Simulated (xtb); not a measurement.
The xtb input:
```
$ xtb mol.xyz --gfn 0 --chrg 2 --uhf 1 --json

# file mol.xyz
10

C     -0.00223143     1.21625181    -0.23715729
O      0.06253569    -0.00293426     0.54553241
C      0.01855330    -1.21299750    -0.25260614
H      0.03713273     2.06033938     0.44988519
H      0.87422661     1.24376925    -0.88384307
H     -0.90875310     1.26332016    -0.84164350
H      0.07242889    -2.06495723     0.42365030
H     -0.88709609    -1.26787824    -0.85774070
H      0.89528349    -1.21728810    -0.89949420
H     -0.68143921    -0.01335695     1.18350721
```

Task: What does this run give for the total energy, partial charges in atom order?

Result: 
- total energy: -7.590182 Ha
- partial charges in atom order: C1 -0.35, O2 -0.10, C3 -0.35, H4 0.43, H5 0.40, H6 0.37, H7 0.43, H8 0.37, H9 0.40, H10 0.41
